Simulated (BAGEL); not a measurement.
# CH2FO (SMILES [O]CF) at ROHF/aug-cc-pVDZ (density fitting with qzvpp-jkfit)

What is the energy change on altering one bond length of CH2FO at ROHF/aug-cc-pVDZ (density fitting with qzvpp-jkfit)? 

Program for the calculation: BAGEL 1.2.2.

## Step 1: Starting point

CH2FO: 5 atoms, total charge 0, spin state doublet. As SMILES, `[O]CF`. The coordinates come from a PBE0-D4/def2-TZVP relaxation.

Bond lengths: O1–C2 1.303 Å, C2–F3 1.376 Å, C2–H4 1.109 Å, C2–H5 1.109 Å. Angles: O1–C2–F3 115.4°, O1–C2–H4 109.4°, O1–C2–H5 109.4°, F3–C2–H4 107.5°, F3–C2–H5 107.5°, H4–C2–H5 107.3°.

## Step 2: A single-point energy at ROHF/aug-cc-pVDZ (density fitting with qzvpp-jkfit)

File input.json:

```json
{ "bagel": [

{
  "title": "molecule",
  "basis": "aug-cc-pvdz.json",
  "df_basis": "qzvpp-jkfit",
  "angstrom": true,
  "geometry": [
    { "atom": "O", "xyz": [      -1.122700,       0.202700,       0.610000 ] },
    { "atom": "C", "xyz": [      -0.009600,      -0.012300,      -0.033000 ] },
    { "atom": "F", "xyz": [       1.105500,      -0.174700,       0.757200 ] },
    { "atom": "H", "xyz": [      -0.112900,      -0.924800,      -0.655200 ] },
    { "atom": "H", "xyz": [       0.189500,       0.835500,      -0.720300 ] }
  ]
},

{ "title": "rohf", "nopen": 1 },

{ "title": "print", "file": "orbitals.molden", "orbitals": true }

]}
```

The basis set aug-cc-pVDZ is read from a file made from the Basis Set Exchange's data (not shown).

Launch:

```bash
$ BAGEL_NUM_THREADS=1 BAGEL input.json > input.out
```

Standard output:

```text
* using 1 threads per process

  ===============================================================
  ===============================================================

  *** Geometry ***

  { "atom" : "O", "xyz" : [     -2.121596,      0.383047,      1.152733 ] },
  { "atom" : "C", "xyz" : [     -0.018141,     -0.023244,     -0.062361 ] },
  { "atom" : "F", "xyz" : [      2.089092,     -0.330135,      1.430901 ] },
  { "atom" : "H", "xyz" : [     -0.213350,     -1.747619,     -1.238149 ] },
  { "atom" : "H", "xyz" : [      0.358103,      1.578866,     -1.361170 ] },

  Number of auxiliary basis functions:      265

  Since a DF basis is specified, we compute 2- and 3-index integrals:
    o Being stored without compression. Storage requirement is 0.016 GB

  Number of basis functions:       87
  Number of electrons      :       25

    * METHOD: MOLECULE                             0.16

  *** Open-shell HF ***

  === Nuclear Repulsion ===
    72.1247323169

      * DIIS with orbital gradients will be used.

  === ROHF iteration (aug-cc-pvdz.json) ===
      0       -213.03375496          0.03625050           0.06
      1       -213.18051179          0.03047840           0.06
      2       -213.25106490          0.01732760           0.09
      3       -213.29698739          0.00462124           0.07
      4       -213.30547977          0.00191224           0.08
      5       -213.30749314          0.00072887           0.08
      6       -213.30796456          0.00015311           0.08
      7       -213.30801990          0.00005823           0.08
      8       -213.30802634          0.00002158           0.09
      9       -213.30802924          0.00000569           0.09
     10       -213.30803008          0.00000202           0.09
     11       -213.30803028          0.00000068           0.09
     12       -213.30803036          0.00000021           0.10
     13       -213.30803039          0.00000005           0.09
     14       -213.30803041          0.00000003           0.09
     15       -213.30803041          0.00000002           0.10
     16       -213.30803041          0.00000002           0.10
     17       -213.30803041          0.00000002           0.09
     18       -213.30803041          0.00000001           0.10
     19       -213.30803041          0.00000001           0.08
     20       -213.30803041          0.00000001           0.09
    * SCF iteration converged.

    * S^2 (ROHF) is 0.7500

    * Permanent dipole moment:
           (    0.122154,     0.009347,     0.820721) a.u.

    * METHOD: ROHF                                 2.01

    * METHOD: PRINT                                0.02

  ===============================================================
```

Wall time 2.8 s (1 thread of Intel Xeon at 2.50GHz (Skylake/Cascade Lake), shared host); peak memory 0.08 GiB.

## Step 3: The distorted shape

File input.json:

```json
{ "bagel": [

{
  "title": "molecule",
  "basis": "aug-cc-pvdz.json",
  "df_basis": "qzvpp-jkfit",
  "angstrom": true,
  "geometry": [
    { "atom": "O", "xyz": [      -1.040057,       0.932725,       1.107777 ] },
    { "atom": "C", "xyz": [       0.073043,       0.717725,       0.464777 ] },
    { "atom": "F", "xyz": [       1.188143,       0.555325,       1.254977 ] },
    { "atom": "H", "xyz": [      -0.112900,      -0.924800,      -0.655200 ] },
    { "atom": "H", "xyz": [       0.272143,       1.565525,      -0.222523 ] }
  ]
},

{ "title": "rohf", "nopen": 1 },

{ "title": "print", "file": "orbitals.molden", "orbitals": true }

]}
```

The basis set aug-cc-pVDZ is read from a file made from the Basis Set Exchange's data (not shown).

Launch:

```bash
$ BAGEL_NUM_THREADS=1 BAGEL input.json > input.out
```

Standard output:

```text
* using 1 threads per process

  ===============================================================
  ===============================================================

  *** Geometry ***

  { "atom" : "O", "xyz" : [     -1.965423,      1.762595,      2.093395 ] },
  { "atom" : "C", "xyz" : [      0.138031,      1.356304,      0.878301 ] },
  { "atom" : "F", "xyz" : [      2.245265,      1.049412,      2.371563 ] },
  { "atom" : "H", "xyz" : [     -0.213350,     -1.747619,     -1.238149 ] },
  { "atom" : "H", "xyz" : [      0.514276,      2.958413,     -0.420508 ] },

  Number of auxiliary basis functions:      265

  Since a DF basis is specified, we compute 2- and 3-index integrals:
    o Being stored without compression. Storage requirement is 0.016 GB

  Number of basis functions:       87
  Number of electrons      :       25

    * METHOD: MOLECULE                             0.21

  *** Open-shell HF ***

  === Nuclear Repulsion ===
    69.5382629214

      * DIIS with orbital gradients will be used.

  === ROHF iteration (aug-cc-pvdz.json) ===
      0       -212.84605011          0.04082043           0.08
      1       -212.94888620          0.04574618           0.10
      2       -213.01223222          0.03521429           0.10
      3       -213.17539162          0.00567858           0.10
      4       -213.18058617          0.00301175           0.10
      5       -213.18521195          0.00207699           0.10
      6       -213.18807108          0.00118269           0.10
      7       -213.18913835          0.00039131           0.10
      8       -213.18955474          0.00023321           0.10
      9       -213.18964743          0.00013748           0.11
     10       -213.18960389          0.00007947           0.11
     11       -213.18960427          0.00003936           0.10
     12       -213.18961507          0.00002050           0.08
     13       -213.18961587          0.00001107           0.08
     14       -213.18961840          0.00000398           0.09
     15       -213.18961707          0.00000192           0.08
     16       -213.18961647          0.00000118           0.09
     17       -213.18961659          0.00000073           0.08
     18       -213.18961651          0.00000019           0.08
     19       -213.18961656          0.00000011           0.08
     20       -213.18961657          0.00000007           0.08
     21       -213.18961657          0.00000003           0.08
     22       -213.18961657          0.00000002           0.08
     23       -213.18961657          0.00000001           0.08
     24       -213.18961657          0.00000000           0.08
    * SCF iteration converged.

    * S^2 (ROHF) is 0.7500

    * Permanent dipole moment:
           (   -0.466479,     0.013915,     1.005540) a.u.

    * METHOD: ROHF                                 2.47

    * METHOD: PRINT                                0.02

  ===============================================================
```

Run time: 3.3 s. Hardware: 1 thread of Intel Xeon at 2.50GHz (Skylake/Cascade Lake), shared host; peak memory 0.08 GiB.

## Step 4: Results

At ROHF/aug-cc-pVDZ (density fitting with qzvpp-jkfit):

| quantity | value |
| --- | --- |
| first shape: total energy | -213.30803 Eh |
| first shape: dipole moment | 2.11 D |
| first shape: ⟨S²⟩ | 0.750 |
| distorted shape: total energy | -213.18962 Eh |
| distorted shape: dipole moment | 2.82 D |
| distorted shape: ⟨S²⟩ | 0.750 |
| energy change with the C2–H4 bond stretched from 1.109 to 1.997 Å | 3.222 eV |

In words: With the C2–H4 bond stretched from 1.109 to 1.997 Å the energy rises by 3.22 eV (311 kJ/mol). The first shape isn't relaxed at this level, so the change isn't measured from a minimum.
